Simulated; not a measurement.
# Band gap of tetragonal perovskite BaTiO3 (room-temperature form, which distorts further on cooling) at several levels of theory

No measured gap is used here.

```csv
level (code),value (eV),cell (Å³/atom)
LDA+SOC,1.78 (indirect),12.87
BLYP,1.85,14.40
revPBE,1.85,13.86
PBEsol-D3(BJ),(withheld),12.33
rVV10,(withheld),13.34
r²SCAN+SOC,2.22 (indirect),12.87
r²SCAN+rVV10,2.23,12.80
B3LYP (VWN-RPA form),(withheld),13.61
dielectric-dependent PBE hybrid,3.25,12.87
PBE0+SOC,4.04 (indirect),12.87
r²SCAN0,4.34,12.87
Hartree–Fock,12.14,12.87
```

Q: Complete the blanks.

A: 
- PBEsol-D3(BJ), value (eV): 1.87
- rVV10, value (eV): 1.80
- B3LYP (VWN-RPA form), value (eV): 3.65

Computed values are for a static lattice. Spin–orbit coupling is included only where a level's name says +SOC; with heavier elements it mostly lowers gaps and can invert bands.  The dielectric-dependent PBE hybrid took an exact-exchange fraction of 0.163 (1/ε∞ as computed). BLYP: the cell is over a tenth larger than the published one, as this level stretches it far along c (a = 3.97 Å, c = 4.57 Å, against the published 3.99 and 4.03 Å). revPBE and B3LYP also stretch the cell strongly along c (to 4.35 and 4.34 Å), so their gaps too belong to a more polar structure than the published one. BLYP, revPBE, PBEsol-D3(BJ), rVV10, r²SCAN+rVV10, B3LYP (VWN-RPA form): the relaxation could not lower the start's symmetry, so the cell can be a saddle point above a distorted one. Values are at the level's own relaxed cell; LDA+SOC, r²SCAN+SOC, the dielectric-dependent PBE hybrid, PBE0+SOC, r²SCAN0 and Hartree–Fock are all at the same published room-temperature cell (atoms relaxed with PBEsol). A gap without the mark "indirect" isn't thereby direct: those of revPBE and B3LYP are indirect too. Cutoffs and k meshes differ between the levels. The program's density-functional and Hartree–Fock values are scalar-relativistic unless marked +SOC, with PAW data made under PBE.
